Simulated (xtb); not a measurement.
xtb input (GFN2-xTB):

```bash
xtb mol.xyz --gfn 2 --sp --chrg 0 --uhf 1
```
mol.xyz:
```
11

O      0.05230881    -0.67057054     0.10712734
C     -0.06030901     0.67760296    -0.04419087
C      1.37272476    -1.17986554     0.01616680
C     -1.44671800     1.19660655    -0.00721166
H      0.71276390     1.16106688    -0.63684807
H      1.30577715    -2.26075463     0.11899958
H      1.81883767    -0.93384930    -0.95344006
H      2.00154543    -0.77313859     0.81351599
H     -2.04587074     0.85259076    -0.86374707
H     -1.96391863     0.86558883     0.89724905
H     -1.44179168     2.28699647    -0.02133387
```

End of the output:

```
 Mol. α(0) /au        :         44.625629

Wiberg/Mayer (AO) data.
largest (>0.10) Wiberg bond orders for each atom

 ---------------------------------------------------------------------------
     #   Z sym  total        # sym  WBO       # sym  WBO       # sym  WBO
 ---------------------------------------------------------------------------
     1   8 O    2.252 --     2 C    1.194     3 C    0.987
     2   6 C    3.307 --     1 O    1.194     4 C    1.062     5 H    0.968
     3   6 C    3.948 --     1 O    0.987     6 H    0.982     7 H    0.976
                             8 H    0.976
     4   6 C    3.997 --     2 C    1.062    11 H    0.984    10 H    0.973
                             9 H    0.949
     5   1 H    1.000 --     2 C    0.968
     6   1 H    0.996 --     3 C    0.982
     7   1 H    0.998 --     3 C    0.976
     8   1 H    0.998 --     3 C    0.976
     9   1 H    0.996 --     4 C    0.949
    10   1 H    0.997 --     4 C    0.973
    11   1 H    0.998 --     4 C    0.984
 ---------------------------------------------------------------------------

Topologies differ in total number of bonds
Writing topology from bond orders to xtbtopo.mol

molecular dipole:
                 x           y           z       tot (Debye)
 q only:        0.301       0.018      -0.034
   full:        0.406       0.031      -0.179       1.129
molecular quadrupole (traceless):
                xx          xy          yy          xz          yz          zz
 q only:        1.616      -2.635       0.062      -0.012       0.051      -1.678
  q+dip:        1.396      -1.866      -0.643      -0.239      -0.276      -0.753
   full:        1.636      -2.397      -0.477      -0.108      -0.206      -1.159

           -------------------------------------------------
          | TOTAL ENERGY              -13.970943911228 Eh   |
          | GRADIENT NORM               0.022101057126 Eh/α |
          | HOMO-LUMO GAP               8.386117844039 eV   |
           -------------------------------------------------

------------------------------------------------------------------------
------------------------------------------------------------------------
 total:
 SCF:
```
